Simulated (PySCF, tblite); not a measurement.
# C₂H₇N₂+: diradical character, part 3 of 4

tblite 0.8.0 and PySCF 2.14.0. Atoms count from 0. Earlier steps stand in the parts before.

## 11. Diradical character: CASSCF and SC-NEVPT2/6-31G* (2,2), geometry of multiplicity 3

Job settings and geometry (Å):

```
{"job": {"kind": "cas", "basis": "6-31G*", "active": "natural", "max": 8, "x2c": false}, "charge": 1, "high_spin_multiplicity": 3}
N     -0.697535     1.455243    -0.162836
N     -0.148833     0.289159     0.048468
C      1.307338     0.218200     0.092989
C     -0.952001    -0.902447    -0.204422
H     -1.064261     1.961962     0.667342
H      1.712482     1.152737     0.501492
H      1.582751    -0.632670     0.731312
H      1.693310     0.059367    -0.928242
H     -2.017235    -0.641048    -0.194832
H     -0.677448    -1.319369    -1.187683
H     -0.727921    -1.635592     0.584485
```

With the program's defaults for keys left out, this is: CASSCF and SC-NEVPT2/6-31G* spin states, gas phase.

Output:

```text
start orbitals: natural orbitals of the high-spin HF determinant (converged)
active space: 2 electrons in 2 orbitals, 15 closed; orbitals optimised for multiplicities 3 1
macro   0  E = -188.3438975740  dE =  0.000e+00  |g| = 7.880e-02
macro   1  E = -188.3456290418  dE = -1.731e-03  |g| = 4.059e-02
macro   2  E = -188.3463924926  dE = -7.635e-04  |g| = 2.750e-02
macro   3  E = -188.3465725546  dE = -1.801e-04  |g| = 1.798e-02
macro   4  E = -188.3466279003  dE = -5.535e-05  |g| = 3.468e-03
macro   5  E = -188.3466309096  dE = -3.009e-06  |g| = 1.109e-03
macro   6  E = -188.3466311780  dE = -2.684e-07  |g| = 3.646e-04
macro   7  E = -188.3466312225  dE = -4.450e-08  |g| = 1.471e-04
CASSCF converged, mean energy = -188.3466312225
2S+1 = 3  root 0  E(CAS) = -188.35278653  E(NEVPT2) = -188.88319905  occupations 1.000 1.000
2S+1 = 1  root 0  E(CAS) = -188.34047591  E(NEVPT2) = -188.87409159  occupations 1.004 0.996
2S+1 = 1  root 1  E(CAS) = -188.10387126  E(NEVPT2) = -188.97374300  occupations 1.764 0.236
2S+1 = 1  root 2  E(CAS) = -188.08479505  E(NEVPT2) = -188.80660487  occupations 1.764 0.236
D(spin-spin) = -0.1914 cm-1, E/D = 0.219
D(spin-orbit) = 0.0368 cm-1, D(total) = -0.1793 cm-1, E/D = 0.279
```

It took 2.4 s on 1 thread of Arm Neoverse N1, shared host; peak memory 0.44 GiB.

J and the spin gap of this run are not to be taken as properties: root 1 of multiplicity 1 falls 57 kcal/mol below the states compared once NEVPT2 is added, so the orbitals were not made for the lowest state.

## 12. Diradical character: TPSS/def2-SVP, other SCF options, geometry of multiplicity 3

The job, as its differences from that of step 11:

```diff
@@ -1,2 +1,2 @@
-{"job": {"kind": "cas", "basis": "6-31G*", "active": "natural", "max": 8, "x2c": false}, "charge": 1, "high_spin_multiplicity": 3}
+{"job": {"kind": "bs", "xc": "TPSS", "basis": "def2-SVP", "rks": true, "grid": 2, "scf": {"conv": 0.01, "max_cycle": 81}}, "charge": 1, "high_spin_multiplicity": 3}
 N     -0.697535     1.455243    -0.162836
```

With the program's defaults for keys left out, this is: TPSS/def2-SVP high-spin, broken-symmetry and restricted single points, gas phase.

Output:

```text
high-spin state, multiplicity 3
final grid: 82008 points
cycle   1  E = -189.3942882601  dE =  4.812e-01  |g| = 2.964e-01  |ddm| = 2.289e+00
cycle   2  E = -189.3360037706  dE =  5.828e-02  |g| = 4.735e-01  |ddm| = 6.705e-01
cycle   3  E = -189.4377149698  dE = -1.017e-01  |g| = 4.746e-02  |ddm| = 3.708e-01
cycle   4  E = -189.4376302995  dE =  8.467e-05  |g| = 4.693e-02  |ddm| = 6.546e-02
converged SCF energy = -189.4376302995

broken-symmetry state, M_S = 0, start: spins of the second site flipped
final grid: 82008 points
cycle   1  E = -189.4239418317  dE =  2.400e-03  |g| = 1.344e-01  |ddm| = 2.072e-01
cycle   2  E = -189.3842725129  dE =  3.967e-02  |g| = 3.179e-01  |ddm| = 3.799e-01
cycle   3  E = -189.4325953913  dE = -4.832e-02  |g| = 1.516e-02  |ddm| = 2.694e-01
cycle   4  E = -189.4326710104  dE = -7.562e-05  |g| = 8.424e-03  |ddm| = 1.826e-02
converged SCF energy = -189.4326710104

<S^2> high spin = 2.0038, broken symmetry = 1.0070
E(HS) - E(BS) = -1088.44 cm-1
J_noodleman = 1088.44 cm-1
J_unprojected = 544.22 cm-1
J_yamaguchi = 1091.89 cm-1

restricted closed-shell singlet
final grid: 82008 points
cycle   1  E = -188.7594089532  dE =  6.011e-01  |g| = 1.537e+00  |ddm| = 2.560e+00
cycle   2  E = -186.8767947978  dE =  1.883e+00  |g| = 3.152e+00  |ddm| = 3.458e+00
cycle   3  E = -189.2851272235  dE = -2.408e+00  |g| = 7.526e-01  |ddm| = 2.024e+00
cycle   4  E = -189.4120300706  dE = -1.269e-01  |g| = 1.367e-01  |ddm| = 5.364e-01
cycle   5  E = -189.4066198896  dE =  5.410e-03  |g| = 1.753e-01  |ddm| = 2.459e-01
cycle   6  E = -189.2334063944  dE =  1.732e-01  |g| = 6.758e-01  |ddm| = 2.165e+00
cycle   7  E = -189.4156604401  dE = -1.823e-01  |g| = 4.049e-02  |ddm| = 2.192e+00
cycle   8  E = -189.3130640751  dE =  1.026e-01  |g| = 5.218e-01  |ddm| = 1.866e+00
cycle   9  E = -189.1756515522  dE =  1.374e-01  |g| = 7.618e-01  |ddm| = 1.145e+00
cycle  10  E = -189.4148113075  dE = -2.392e-01  |g| = 4.136e-02  |ddm| = 2.236e+00
cycle  11  E = -189.3923122722  dE =  2.250e-02  |g| = 2.319e-01  |ddm| = 1.427e+00
cycle  12  E = -189.4155739372  dE = -2.326e-02  |g| = 3.881e-02  |ddm| = 9.922e-01
cycle  13  E = -189.4157261636  dE = -1.522e-04  |g| = 2.865e-02  |ddm| = 1.032e-02
converged SCF energy = -189.4157261636
```

Run time: 28 s. Hardware: 1 thread of Arm Neoverse N1, shared host; peak memory 0.46 GiB.

What is wrong: the input is at fault (SCF threshold too loose), so its values are no properties of the molecule.

## 13. Diradical character: CASSCF and SC-NEVPT2/def2-SVP (2,2), geometry of multiplicity 1

Job settings and geometry (Å):

```
{"job": {"kind": "cas", "basis": "def2-SVP", "active": "magnetic"}, "charge": 1, "high_spin_multiplicity": 3}
N     -0.537760     1.506206     0.322005
N     -0.097693     0.390200     0.079885
C      1.354775     0.208727     0.058814
C     -0.916543    -0.794947    -0.191994
H     -1.572055     1.498861     0.303741
H      1.825540     1.164212     0.312294
H      1.615385    -0.575128     0.784604
H      1.643585    -0.124864    -0.948874
H     -1.978227    -0.519795    -0.194379
H     -0.617167    -1.206197    -1.166805
H     -0.709193    -1.541733     0.588781
```

Method: CASSCF and SC-NEVPT2/def2-SVP spin states, gas phase.

Output:

```text
start orbitals: natural orbitals of the high-spin HF determinant (converged)
active space: 2 electrons in 2 orbitals, 15 closed; orbitals optimised for multiplicities 3 1
macro   0  E = -188.1912773044  dE =  0.000e+00  |g| = 5.200e-01
macro   1  E = -188.2051475745  dE = -1.387e-02  |g| = 4.014e-01
macro   2  E = -188.2137285082  dE = -8.581e-03  |g| = 5.660e-02
macro   3  E = -188.2142701310  dE = -5.416e-04  |g| = 2.205e-02
macro   4  E = -188.2144447125  dE = -1.746e-04  |g| = 1.006e-02
macro   5  E = -188.2144592936  dE = -1.458e-05  |g| = 3.963e-03
macro   6  E = -188.2144612217  dE = -1.928e-06  |g| = 9.416e-04
macro   7  E = -188.2144613487  dE = -1.270e-07  |g| = 3.371e-04
macro   8  E = -188.2144613747  dE = -2.595e-08  |g| = 1.351e-04
CASSCF converged, mean energy = -188.2144613747
2S+1 = 3  root 0  E(CAS) = -188.15952375  E(NEVPT2) = -188.74674227  occupations 1.000 1.000
2S+1 = 1  root 0  E(CAS) = -188.26939900  E(NEVPT2) = -188.88288553  occupations 1.988 0.012
2S+1 = 1  root 1  E(CAS) = -188.08816999  E(NEVPT2) = -188.70217152  occupations 1.001 0.999
2S+1 = 1  root 2  E(CAS) = -187.80049616  E(NEVPT2) = -188.45625589  occupations 1.988 0.012
D(spin-spin) = 0.8688 cm-1, E/D = 0.095
D(spin-orbit) = -0.0184 cm-1, D(total) = 0.8505 cm-1, E/D = 0.097
```

Run time: 3.6 s. Hardware: 1 thread of Arm Neoverse N1, shared host; peak memory 0.46 GiB.

Key values:

```csv
quantity,value
low less high spin (NEVPT2),-85.4 kcal/mol
diradical index y0,0.01
zero-field D,0.851 cm⁻¹
```

## 14. Diradical character: CASSCF and SC-NEVPT2/def2-SVP (2,2), geometry of multiplicity 1

The job, as its differences from that of step 13:

```diff
@@ -1,2 +1,2 @@
-{"job": {"kind": "cas", "basis": "def2-SVP", "active": "magnetic"}, "charge": 1, "high_spin_multiplicity": 3}
+{"job": {"kind": "cas", "basis": "def2-SVP", "active": "natural", "max": 4, "thr": 0.006, "orbitals": "low"}, "charge": 1, "high_spin_multiplicity": 3}
 N     -0.537760     1.506206     0.322005
```

Method: CASSCF and SC-NEVPT2/def2-SVP spin states, gas phase.

Output:

```text
start orbitals: natural orbitals of the high-spin HF determinant (converged)
active space: 2 electrons in 2 orbitals, 15 closed; orbitals optimised for multiplicities 1
macro   0  E = -188.2136225652  dE =  0.000e+00  |g| = 1.039e+00
macro   1  E = -188.2365327014  dE = -2.291e-02  |g| = 9.073e-01
macro   2  E = -188.2766253805  dE = -4.009e-02  |g| = 1.468e-01
macro   3  E = -188.2790951622  dE = -2.470e-03  |g| = 8.388e-02
macro   4  E = -188.2805250049  dE = -1.430e-03  |g| = 5.045e-02
macro   5  E = -188.2808040714  dE = -2.791e-04  |g| = 3.354e-02
macro   6  E = -188.2809082086  dE = -1.041e-04  |g| = 3.127e-02
macro   7  E = -188.2809791956  dE = -7.099e-05  |g| = 1.620e-02
macro   8  E = -188.2810387785  dE = -5.958e-05  |g| = 2.902e-02
macro   9  E = -188.2812297616  dE = -1.910e-04  |g| = 6.353e-02
macro  10  E = -188.2819992992  dE = -7.695e-04  |g| = 1.141e-01
macro  11  E = -188.2840447969  dE = -2.045e-03  |g| = 1.812e-01
macro  12  E = -188.2782493548  step rejected
macro  13  E = -188.2842987957  dE = -2.540e-04  |g| = 2.195e-01
macro  14  E = -188.2849353705  dE = -6.366e-04  |g| = 2.105e-01
macro  15  E = -188.2922911068  dE = -7.356e-03  |g| = 5.846e-02
macro  16  E = -188.2990756908  dE = -6.785e-03  |g| = 1.798e-01
macro  17  E = -188.3008661386  dE = -1.790e-03  |g| = 2.945e-01
macro  18  E = -188.3063399846  dE = -5.474e-03  |g| = 1.284e-01
macro  19  E = -188.3096237187  dE = -3.284e-03  |g| = 7.397e-02
macro  20  E = -188.3101449847  dE = -5.213e-04  |g| = 5.173e-02
macro  21  E = -188.3107295021  dE = -5.845e-04  |g| = 3.503e-02
macro  22  E = -188.3110558928  dE = -3.264e-04  |g| = 1.545e-02
macro  23  E = -188.3111412756  dE = -8.538e-05  |g| = 8.790e-03
macro  24  E = -188.3111658627  dE = -2.459e-05  |g| = 4.626e-03
macro  25  E = -188.3111747737  dE = -8.911e-06  |g| = 1.776e-03
macro  26  E = -188.3111775928  dE = -2.819e-06  |g| = 1.504e-03
macro  27  E = -188.3111791837  dE = -1.591e-06  |g| = 1.380e-03
macro  28  E = -188.3111797274  dE = -5.437e-07  |g| = 7.680e-04
macro  29  E = -188.3111798585  dE = -1.311e-07  |g| = 3.003e-04
macro  30  E = -188.3111798846  dE = -2.607e-08  |g| = 1.513e-04
CASSCF converged, mean energy = -188.3111798846
2S+1 = 3  root 0  E(CAS) = -188.09642273  E(NEVPT2) = -188.66458309  occupations 1.000 1.000
2S+1 = 1  root 0  E(CAS) = -188.31117988  E(NEVPT2) = -188.88145637  occupations 1.898 0.102
2S+1 = 1  root 1  E(CAS) = -187.74627353  E(NEVPT2) = -188.55413676  occupations 1.305 0.695
2S+1 = 1  root 2  E(CAS) = -187.48648231  E(NEVPT2) = -188.35605882  occupations 1.920 0.080
D(spin-spin) = -0.7285 cm-1, E/D = 0.084
D(spin-orbit) = 0.0000 cm-1, D(total) = -0.7285 cm-1, E/D = 0.084
```

Run time: 2.9 s. Hardware: 1 thread of Arm Neoverse N1, shared host; peak memory 0.46 GiB.

J and the spin gap of this run are not to be taken as properties: the orbitals were optimised for multiplicity 1 alone, so the other state lies too high.

## 15. Diradical character: HF/def2-SVP, geometry of multiplicity 1

The job, as its differences from that of step 14:

```diff
@@ -1,2 +1,2 @@
-{"job": {"kind": "cas", "basis": "def2-SVP", "active": "natural", "max": 4, "thr": 0.006, "orbitals": "low"}, "charge": 1, "high_spin_multiplicity": 3}
+{"job": {"kind": "bs", "xc": "HF", "basis": "def2-SVP", "rks": true, "grid": 1}, "charge": 1, "high_spin_multiplicity": 3}
 N     -0.537760     1.506206     0.322005
```

Level: HF/def2-SVP high-spin, broken-symmetry and restricted single points, gas phase.

Output:

```text
high-spin state, multiplicity 3
final grid: 82008 points
cycle   1  E = -188.0126440777  dE =  1.129e+00  |g| = 4.671e-01  |ddm| = 2.283e+00
cycle   2  E = -188.1427139381  dE = -1.301e-01  |g| = 2.392e-01  |ddm| = 7.271e-01
cycle   3  E = -188.1703932977  dE = -2.768e-02  |g| = 7.004e-02  |ddm| = 2.193e-01
cycle   4  E = -188.1767108149  dE = -6.318e-03  |g| = 3.585e-02  |ddm| = 1.144e-01
cycle   5  E = -188.1784319907  dE = -1.721e-03  |g| = 1.594e-02  |ddm| = 5.660e-02
cycle   6  E = -188.1790611619  dE = -6.292e-04  |g| = 6.678e-03  |ddm| = 3.908e-02
cycle   7  E = -188.1791621270  dE = -1.010e-04  |g| = 3.274e-03  |ddm| = 1.644e-02
cycle   8  E = -188.1791825023  dE = -2.038e-05  |g| = 1.409e-03  |ddm| = 7.011e-03
cycle   9  E = -188.1791870026  dE = -4.500e-06  |g| = 5.639e-04  |ddm| = 3.566e-03
cycle  10  E = -188.1791877382  dE = -7.356e-07  |g| = 2.500e-04  |ddm| = 1.504e-03
cycle  11  E = -188.1791878887  dE = -1.505e-07  |g| = 1.299e-04  |ddm| = 6.550e-04
cycle  12  E = -188.1791879437  dE = -5.504e-08  |g| = 6.084e-05  |ddm| = 4.360e-04
cycle  13  E = -188.1791879568  dE = -1.312e-08  |g| = 2.498e-05  |ddm| = 2.348e-04
cycle  14  E = -188.1791879586  dE = -1.794e-09  |g| = 1.253e-05  |ddm| = 9.208e-05
converged SCF energy = -188.1791879586

broken-symmetry state, M_S = 0, start: spins of the second site flipped
final grid: 37904 points
cycle   1  E = -188.1519284754  dE = -1.268e-02  |g| = 4.933e-02  |ddm| = 1.559e-01
cycle   2  E = -188.1542813143  dE = -2.353e-03  |g| = 2.566e-02  |ddm| = 6.000e-02
cycle   3  E = -188.1555210544  dE = -1.240e-03  |g| = 1.759e-02  |ddm| = 4.796e-02
cycle   4  E = -188.1560487959  dE = -5.277e-04  |g| = 1.175e-02  |ddm| = 3.006e-02
cycle   5  E = -188.1568343350  dE = -7.855e-04  |g| = 1.247e-02  |ddm| = 4.826e-02
cycle   6  E = -188.1561385543  dE =  6.958e-04  |g| = 8.277e-03  |ddm| = 5.213e-02
cycle   7  E = -188.1559506624  dE =  1.879e-04  |g| = 4.174e-03  |ddm| = 4.286e-02
cycle   8  E = -188.1559617262  dE = -1.106e-05  |g| = 1.793e-03  |ddm| = 1.900e-02
cycle   9  E = -188.1559699635  dE = -8.237e-06  |g| = 7.092e-04  |ddm| = 6.290e-03
cycle  10  E = -188.1559712903  dE = -1.327e-06  |g| = 3.316e-04  |ddm| = 1.988e-03
cycle  11  E = -188.1559715512  dE = -2.608e-07  |g| = 1.511e-04  |ddm| = 8.781e-04
cycle  12  E = -188.1559716092  dE = -5.801e-08  |g| = 5.675e-05  |ddm| = 4.251e-04
cycle  13  E = -188.1559716168  dE = -7.679e-09  |g| = 2.161e-05  |ddm| = 1.553e-04
converged SCF energy = -188.1559716168

<S^2> high spin = 2.0184, broken symmetry = 1.0223
E(HS) - E(BS) = -5095.40 cm-1
J_noodleman = 5095.40 cm-1
J_unprojected = 2547.70 cm-1
J_yamaguchi = 5115.76 cm-1

restricted closed-shell singlet
final grid: 37904 points
cycle   1  E = -188.2388181758  dE = -2.726e-02  |g| = 4.132e-01  |ddm| = 6.653e-01
cycle   2  E = -188.2491550808  dE = -1.034e-02  |g| = 3.331e-01  |ddm| = 5.125e-01
cycle   3  E = -188.2712568823  dE = -2.210e-02  |g| = 1.320e-02  |ddm| = 2.259e-01
cycle   4  E = -188.2713422982  dE = -8.542e-05  |g| = 5.120e-03  |ddm| = 2.408e-02
cycle   5  E = -188.2713586987  dE = -1.640e-05  |g| = 2.025e-03  |ddm| = 1.088e-02
cycle   6  E = -188.2713613053  dE = -2.607e-06  |g| = 4.723e-04  |ddm| = 4.900e-03
cycle   7  E = -188.2713614272  dE = -1.218e-07  |g| = 9.943e-05  |ddm| = 1.004e-03
cycle   8  E = -188.2713614322  dE = -5.030e-09  |g| = 2.407e-05  |ddm| = 1.780e-04
converged SCF energy = -188.2713614322
```

Run time: 2.1 s. Hardware: 1 thread of Arm Neoverse N1, shared host; peak memory 0.46 GiB.

J and the spin gap of this run are not to be taken as properties: a closed-shell solution lies below the broken-symmetry one.

Key values:

```csv
quantity,value
closed shell less high spin,-57.8 kcal/mol
```

## 16. Diradical character: TPSS/def2-SVP, geometry of multiplicity 1

The job, as its differences from that of step 15:

```diff
@@ -1,2 +1,2 @@
-{"job": {"kind": "bs", "xc": "HF", "basis": "def2-SVP", "rks": true, "grid": 1}, "charge": 1, "high_spin_multiplicity": 3}
+{"job": {"kind": "bs", "xc": "TPSS", "basis": "def2-SVP", "rks": true, "grid": 2}, "charge": 1, "high_spin_multiplicity": 3}
 N     -0.537760     1.506206     0.322005
```

Level: TPSS/def2-SVP high-spin, broken-symmetry and restricted single points, gas phase.

Output:

```text
high-spin state, multiplicity 3
final grid: 82008 points
cycle   1  E = -189.3833451220  dE = -2.242e-02  |g| = 7.615e-02  |ddm| = 4.257e-01
cycle   2  E = -189.3808625767  dE =  2.483e-03  |g| = 1.050e-01  |ddm| = 1.747e-01
cycle   3  E = -189.3862046391  dE = -5.342e-03  |g| = 2.715e-02  |ddm| = 1.045e-01
cycle   4  E = -189.3865276574  dE = -3.230e-04  |g| = 5.400e-03  |ddm| = 2.305e-02
cycle   5  E = -189.3865421702  dE = -1.451e-05  |g| = 3.205e-03  |ddm| = 7.790e-03
cycle   6  E = -189.3865467438  dE = -4.574e-06  |g| = 6.558e-04  |ddm| = 2.803e-03
cycle   7  E = -189.3865470153  dE = -2.715e-07  |g| = 1.569e-04  |ddm| = 9.633e-04
cycle   8  E = -189.3865470322  dE = -1.696e-08  |g| = 5.624e-05  |ddm| = 2.385e-04
cycle   9  E = -189.3865470337  dE = -1.482e-09  |g| = 2.417e-05  |ddm| = 6.684e-05
converged SCF energy = -189.3865470337

broken-symmetry state, M_S = 0, start: spins of the second site flipped
final grid: 82008 points
cycle   1  E = -189.4702046388  dE = -1.003e-01  |g| = 2.991e-01  |ddm| = 1.285e+00
cycle   2  E = -189.2641685203  dE =  2.060e-01  |g| = 7.452e-01  |ddm| = 7.709e-01
cycle   3  E = -189.5112082925  dE = -2.470e-01  |g| = 3.872e-02  |ddm| = 5.647e-01
cycle   4  E = -189.5115619547  dE = -3.537e-04  |g| = 2.593e-02  |ddm| = 4.776e-02
cycle   5  E = -189.5118516153  dE = -2.897e-04  |g| = 8.732e-03  |ddm| = 2.849e-02
cycle   6  E = -189.5118937181  dE = -4.210e-05  |g| = 1.613e-03  |ddm| = 9.963e-03
cycle   7  E = -189.5118954355  dE = -1.717e-06  |g| = 6.713e-04  |ddm| = 2.208e-03
cycle   8  E = -189.5118959427  dE = -5.073e-07  |g| = 2.633e-04  |ddm| = 1.132e-03
cycle   9  E = -189.5118960986  dE = -1.559e-07  |g| = 1.146e-04  |ddm| = 8.176e-04
cycle  10  E = -189.5118961199  dE = -2.126e-08  |g| = 7.403e-05  |ddm| = 3.345e-04
cycle  11  E = -189.5118961244  dE = -4.540e-09  |g| = 1.791e-05  |ddm| = 1.254e-04
converged SCF energy = -189.5118961244

<S^2> high spin = 2.0040, broken symmetry = 0.0000
E(HS) - E(BS) = 27510.95 cm-1
J_noodleman = -27510.95 cm-1
J_unprojected = -13755.47 cm-1
J_yamaguchi = -13728.19 cm-1

restricted closed-shell singlet
final grid: 82008 points
cycle   1  E = -189.3091016253  dE =  1.675e-01  |g| = 9.601e-01  |ddm| = 1.014e+00
cycle   2  E = -188.4380640044  dE =  8.710e-01  |g| = 2.134e+00  |ddm| = 2.115e+00
cycle   3  E = -189.5107113851  dE = -1.073e+00  |g| = 7.335e-02  |ddm| = 1.511e+00
cycle   4  E = -189.5109078709  dE = -1.965e-04  |g| = 6.424e-02  |ddm| = 1.081e-01
cycle   5  E = -189.5118385434  dE = -9.307e-04  |g| = 1.442e-02  |ddm| = 6.384e-02
cycle   6  E = -189.5118957399  dE = -5.720e-05  |g| = 1.244e-03  |ddm| = 1.472e-02
cycle   7  E = -189.5118961079  dE = -3.680e-07  |g| = 2.476e-04  |ddm| = 1.393e-03
cycle   8  E = -189.5118961234  dE = -1.546e-08  |g| = 7.242e-05  |ddm| = 3.168e-04
cycle   9  E = -189.5118961247  dE = -1.296e-09  |g| = 1.979e-05  |ddm| = 7.968e-05
converged SCF energy = -189.5118961247
```

Run time: 41 s. Hardware: 1 thread of Arm Neoverse N1, shared host; peak memory 0.46 GiB.

The broken-symmetry state collapsed to a closed shell, so its J has no meaning.

From this job:

```csv
quantity,value
closed shell less high spin,-78.7 kcal/mol
```

[end of part 3 of 4]
